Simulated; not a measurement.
Hexagonal BN was calculated with G0W0@PBE (hard PAW, contour deformation).

The cell has the measured lattice parameters. Conventional cell: a = 2.5040 Å, b = 2.5040 Å, c = 6.6612 Å, α = 90.00°, β = 90.00°, γ = 120.00°.

The quasiparticle gap at Γ at a fixed k mesh 3×3×2:

```json
[
 {"response cutoff": "200 eV, 427 empty bands", "value (eV)": "7.999"},
 {"response cutoff": "250 eV, 596 empty bands", "value (eV)": "8.072"},
 {"response cutoff": "300 eV, 784 empty bands", "value (eV)": "8.115"},
 {"response cutoff": "400 eV, 1207 empty bands", "value (eV)": "8.162"}
]
```

Question: Taking the value to converge with the response cutoff E as E^(−3/2), extrapolate from the last two rows.

Answer: With y = y∞ + c/w and weights w = 5196 and 8000 for the last two rows, y∞ = (w2 y2 − w1 y1)/(w2 − w1) = (8000 × 8.162 − 5196 × 8.115)/2804 = 8.249 eV, which lies 0.087 beyond the last row. Successive pairs of rows give 8.256, 8.252, 8.249. The limit also hangs on the law assumed, so its last digits aren't firm.

The other settings are not extrapolated, so this is the limit in one setting alone.

The smallest gap on this mesh is indirect: 6.49 eV at the 400 eV response cutoff, from the highest filled state on the mesh, at (1/3, 1/3, 1/2), to the lowest empty one, at Γ. The mesh leaves out M, where bulk hexagonal BN has its conduction-band bottom, so this isn't the crystal's fundamental gap.
